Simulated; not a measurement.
Input file:

```yaml
crystal:
  periodic: [false, false, false]
  atoms:
    - {symbol: Al, position_ang: [0.000000, 0.000000, 2.440782]}
    - {symbol: Ga, position_ang: [0.000000, 0.000000, -0.252482]}
    - {symbol: C, position_ang: [0.000000, 0.000000, -2.188300]}
basis:
  gaussian: {orbitals: cc-pVDZ}
magnetization: {spin_polarized: false, initial_magnetization: 2}
correlation: {method: sc_nevpt2, electrons: outside_noble_gas, active_space: {window: {electrons: 2, orbitals: 10}, states: [{multiplicity: 3, weights: [1, 1]}], root: 0}}
```

```sh
$ dft run in.yaml --threads 1 --pin off --events-out ev --progress --plain --max-ram 2393MiB
```

Question: Roughly how long does this take on 1 thread of Arm Neoverse V2, shared host, and how much host memory?

Answer: 77 s wall and 0.24 GiB.

```
1123 factors; integrals over basis functions are off by at most 1.5e-7 eV
mean field evaluation 1: about -59935.0352 eV, gradient 2.6e1 eV
mean field evaluation 2: about -59935.0399 eV, gradient 2.6e1 eV
mean field evaluation 4: about -59939.2768 eV, gradient 8.9e0 eV
mean field evaluation 8: about -59940.6755 eV, gradient 1.7e0 eV
mean field evaluation 16: about -59940.7413 eV, gradient 2.9e-6 eV
mean field evaluation 32: about -59938.3668 eV, gradient 4.7e-2 eV
mean field evaluation 64: about -59940.0586 eV, gradient 6.3e-4 eV
mean field evaluation 96: about -59940.8441 eV, gradient 5.1e0 eV
mean field evaluation 128: about -59940.9403 eV, gradient 2.8e0 eV
mean field evaluation 160: about -59940.0585 eV, gradient 3.3e-2 eV
mean field evaluation 192: about -59940.7413 eV, gradient 6.1e-4 eV
mean field -59941.31730954 eV, -2202.8027814416 hartree, gradient 8.0e-7 eV, S^2 2.000000; 18 other end points of the search recorded, 0 dependent functions left out
reference -59941.31730954 eV, -2202.8027814416 hartree; 26, 24 occupied and 33, 35 virtual orbitals, 1123 factors
state -59941.63513446 eV, -2202.8144612919 hartree
state -59939.97029699 eV, -2202.7532796431 hartree
state -59941.63513446 eV, -2202.8144612919 hartree; corrected -59946.18856124 eV, -2202.9817966395 hartree
state -59939.97029699 eV, -2202.7532796431 hartree; corrected -59944.34626568 eV, -2202.9140935266 hartree
Total energy: -59946.18856124 eV, -2202.9817966395 hartree
```

Natural occupations, averaged over the states: 0.7167 0.7167 0.2759 0.2759 0.0069 0.0069 0.0003 0.0003 0.0002 0.0002.
